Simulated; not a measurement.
## Interaction energy ladder

The pair of CH5N (SMILES CN, atoms 1–7) and CH2O (SMILES C=O, atoms 8–11), both closed shells, in one local arrangement (a lower one may exist), relaxed at PBE0-D4/def2-TZVP:

C1  (0.759, 0.054, -1.556)
N2  (-0.467, 0.325, -0.825)
H3  (0.700, -0.773, -2.278)
H4  (1.557, -0.185, -0.848)
H5  (1.069, 0.950, -2.099)
H6  (-0.751, -0.492, -0.295)
H7  (-1.221, 0.545, -1.464)
C8  (-0.408, -0.094, 2.346)
O9  (-0.692, -1.171, 1.899)
H10  (-0.273, 0.059, 3.435)
H11  (-0.272, 0.782, 1.685)
(Å)

Program: an electronic-structure code. Basis: def2-TZVPPD, with def2-QZVPPD for the basis limit. Cores are frozen in the correlated methods. B3LYP uses VWN-RPA correlation. Extrapolation: Hartree–Fock as exp(−7.88 √X), correlation as X^−2.97. Interaction energies count from these two fragments, frozen as in the pair, with the counterpoise correction; negative means bound.

Task: What is the interaction energy by CCSD(T) at an estimated basis limit (MP2 extrapolated from triple and quadruple zeta, plus CCSD(T) − MP2 in triple zeta)? (To be estimated.)

Result: By the calculation: -3.91 kcal/mol. Hartree–Fock alone gives -1.86 kcal/mol at the basis limit. It counts from the two fragments frozen as in the pair.

The same quantity by other methods in triple zeta, and each one's difference from that estimate:
```tsv
method	E_int (kcal/mol)	difference
PBE-D4	-3.95	-0.04
revPBE-D4	-3.34	0.57
BLYP-D4	-3.52	0.38
r2SCAN-D4	-3.82	0.09
B97M-V	-3.80	0.11
PBE0-D4	-3.98	-0.07
B3LYP-D4	-3.84	0.07
HSE06-D4	-3.96	-0.05
wB97X-V	-3.90	0.01
wB97M-V	-3.91	0.00
B2PLYP	-2.98	0.93
HF	-1.86	2.05
MP2	-3.52	0.39
CCSD	-3.25	0.66
CCSD(T)	-3.54	0.37
```
Differences are method less estimate.

Task: Which atoms make the shortest contact between the fragments?

Result: H6 and O9, 2.30 Å apart.

Basis-set superposition shift (counterpoise-corrected less uncorrected): CCSD(T) 0.47; MP2 0.47; HF 0.05; PBE0-D4 0.07; wB97M-V 0.08 kcal/mol.

No T1 diagnostic of these runs exceeds 0.017.

For scale, one of the runs: CCSD(T)/def2-TZVPPD, 270 basis functions, launched by `dft run in.yaml --threads 4 --pin off --events-out ev --progress --plain --max-ram 9574MiB`. Time: 2.7 min of wall clock on 4 CPU threads of an Arm Neoverse V1; the host was shared. Peak host memory: 7.3 GiB.
